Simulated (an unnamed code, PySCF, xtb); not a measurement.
Pulling on the O1–H2 bond in H2O (SMILES O) (multiplicity 1 held, fragments rigid). Energies count from the point at 0.963 Å.
Geometry at that point (charge 0, multiplicity 1):
```json
[
 {"atom": "O", "x (Å)": "-0.0006", "y (Å)": "0.1169", "z (Å)": "0.0000"},
 {"atom": "H", "x (Å)": "-0.7628", "y (Å)": "-0.4711", "z (Å)": "0.0000"},
 {"atom": "H", "x (Å)": "0.7672", "y (Å)": "-0.4639", "z (Å)": "0.0000"}
]
```

```csv
level,energy at R = 3.081 Å (eV),cost
GFN2-xTB,6.263,-
R-HF/3-21G,9.749,-
R-HF/6-31G*,9.678,-
U-HF/6-31G*,3.527,-
R-HF/cc-pVTZ,9.642,-
R-PBE/cc-pVTZ,6.693,×1
U-PBE/cc-pVTZ,5.293,-
R-r2SCAN/cc-pVTZ,7.180,×2
R-B3LYP/cc-pVTZ,7.296,×0.8
U-wB97X-V/cc-pVTZ,5.266,-
R-SCS-MP2/cc-pVTZ,5.742,-
U-CCSD(T)/cc-pVTZ,5.284,-
R-CCSDT(Q)/cc-pVTZ,5.238,×100
"FIC-MRCISD+Q on CASSCF(2,2)/cc-pVTZ",5.229,-
```

The rows run from 3.527 (U-HF/6-31G*) to 9.749 eV (R-HF/3-21G).

Restricted levels (R-, RO-) in cc, def2 and unpolarised 6-31G sets keep to the state of the molecule at rest. Unrestricted levels (U-) break spin symmetry where that is lower. Active spaces are followed from a long bond inwards. Curves can end on different states.

Correlated levels freeze the cores. Rows in 3-21G, 6-31G* carry no dispersion term and start afresh at each structure (6-31G* with six Cartesian d functions).

Doubts at one or more of the structures used: a restricted determinant that unrestricted orbitals would lower (R-HF/3-21G, R-HF/6-31G*, R-HF/cc-pVTZ, R-PBE/cc-pVTZ, R-r2SCAN/cc-pVTZ, R-B3LYP/cc-pVTZ, R-SCS-MP2/cc-pVTZ, R-CCSDT(Q)/cc-pVTZ); a spin-contaminated determinant (U-HF/6-31G*, U-PBE/cc-pVTZ, U-wB97X-V/cc-pVTZ, U-CCSD(T)/cc-pVTZ); other coupled-cluster roots lie near (R-CCSDT(Q)/cc-pVTZ); T1 above 0.05 (R-CCSDT(Q)/cc-pVTZ).

Programs: unnamed code; PySCF for 3-21G rows, 6-31G* rows; xtb for the GFN methods. Values without a source in brackets are computed. The GFN methods have no spin term and hold the electronic entropy of 300 K.

Costs are rough ratios of core time to R-PBE/cc-pVTZ (about 0.8 s over the structures, on one shared machine); a dash marks a level with no comparable run of its own.
